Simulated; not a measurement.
The same path of FH2SSi (5 atoms, charge 0, multiplicity 2) was run twice with different band settings. Lost on the way: Si2–H5. Made: S3–H5.

All numbers below come from an electronic-structure code, UKS PBE0-D4/def2-SVP.

Relaxed end points:

```xyz
5
Properties=species:S:1:pos:R:3
F -0.333 -0.020 1.606
Si 0.088 -0.082 0.041
S -1.154 1.068 -1.217
H -0.020 -1.501 -0.396
H 1.469 0.463 -0.075
```

```xyz
5
Properties=species:S:1:pos:R:3
F -0.249 -0.302 1.739
Si 0.188 -0.690 0.217
S -0.051 0.947 -1.132
H -0.756 -1.739 -0.285
H 0.918 1.711 -0.580
```

Common settings: movable images 7; climbing image yes; spring 5.0 eV/Å²; optimiser quadratic models (default); start path through a guess of the saddle point; iteration limit 60; end points relaxed.

| run | force threshold |
| --- | --- |
| 1 | 0.03 eV/Å |
| 2 | 0.2 eV/Å |

What does each run give, and how far can it be trusted?

Run 1: converged after 9 iterations, highest image 1.116 eV above the first end. A vibrational analysis at the climbing image gives one clearly imaginary mode, 1345i cm⁻¹: a first-order saddle point.
Run 2: converged after 7 iterations, highest image 1.117 eV above the first end. The threshold of 0.2 eV/Å is loose, so the images may lie well off the minimum-energy path. Another band between the same ends (7 images) ends at a top of the same energy, where a vibrational analysis finds 1 clearly imaginary mode.

Wall times: PBE0-D4/def2-SVP relaxation (2 runs, 5 atoms), 40 to 58 s each; PBE0-D4/def2-SVP vibrational analysis, 76 s; PBE0-D4/def2-SVP path search (2 runs, 5 atoms), 4.2 to 5 min each. They ran on one thread of Arm Neoverse N1. Each time covers all that its run computed. The hosts were shared, and the program was a development build.
